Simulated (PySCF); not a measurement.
Species: 2-chlorothiazole, C₃H₂ClNS.
Atom-mapped SMILES: `[Cl:1][c:2]1[n:3][cH:4][cH:5][s:6]1` (hydrogens: H7 on C4; H8 on C5)

The same species was optimised twice, with GFN2-xTB and with PBE0-D3(BJ)/def2-SVP (PySCF), and the same property calculations (PySCF, gas phase) were run on both structures.

```tsv
coordinate	GFN2-xTB	PBE0-D3(BJ)/def2-SVP	change
Cl1–C2 (Å)	1.688	1.709	+0.021
C2–S6 (Å)	1.758	1.738	-0.020
N3–C4 (Å)	1.354	1.366	+0.012
C4–C5 (Å)	1.357	1.367	+0.010
C2–N3 (Å)	1.282	1.288	+0.006
C5–S6 (Å)	1.721	1.721	0.000
C2–N3–C4 (°)	111.5	110.4	-1.1
Cl1–C2–S6 (°)	121.1	120.0	-1.1
C4–C5–S6 (°)	110.6	109.7	-0.9
C2–S6–C5 (°)	87.6	88.4	+0.8
N3–C2–S6 (°)	114.9	115.7	+0.8
N3–C4–C5 (°)	115.5	115.9	+0.4
Cl1–C2–N3 (°)	124.0	124.3	+0.3
```

Rotational constants: A = 5452, B = 1965, C = 1444 MHz (GFN2-xTB) against A = 5480, B = 1948, C = 1437 MHz (PBE0-D3(BJ)/def2-SVP). Point groups within 0.08 Å: Cs and Cs.

On the GFN2-xTB structure: lowest singlet, TDDFT (eV) 5.24 [B3LYP/def2-SVPD]; isotropic polarisability (au) 72.1 [B3LYP/def2-SVPD]; HOMO (eV) -7.08 [B3LYP/def2-SVPD]; LUMO (eV) -1.43 [B3LYP/def2-SVPD]; dipole (D) 2.28 [B3LYP/def2-SVPD].

**Question.** What do these properties become on the PBE0-D3(BJ)/def2-SVP structure?

**Answer.** 
| property | level | on GFN2-xTB | on PBE0-D3(BJ)/def2-SVP | change |
| --- | --- | --- | --- | --- |
| lowest singlet, TDDFT (eV) | B3LYP/def2-SVPD | 5.24 | 5.26 | +0.02 |
| isotropic polarisability (au) | B3LYP/def2-SVPD | 72.1 | 72.5 | +0.4 |
| HOMO (eV) | B3LYP/def2-SVPD | -7.08 | -7.12 | -0.04 |
| LUMO (eV) | B3LYP/def2-SVPD | -1.43 | -1.44 | -0.01 |
| dipole (D) | B3LYP/def2-SVPD | 2.28 | 2.42 | +0.14 |
| energy, GFN2-xTB geometry as zero (kcal/mol) | B3LYP/def2-SVPD | 0.0 | -0.9 | -0.9 |

The heavy atoms differ by 0.016 Å rms after alignment. Among bonds between heavy atoms Cl1–C2 and C2–S6 change most and about equally (-0.020 to +0.021 Å). Changes are differences of the printed values. Neither structure is proved a minimum here.

Wall-clock times with 8 atoms in the input: TDDFT B3LYP/def2-SVPD (2 runs), 11 to 17 s each on one thread (processor not recorded); PBE0-D3(BJ)/def2-SVP geometry optimisation, 28 s on one thread of Arm Neoverse V1. Each time covers all that its run computed. Some hosts were shared with other jobs, which can slow a run.
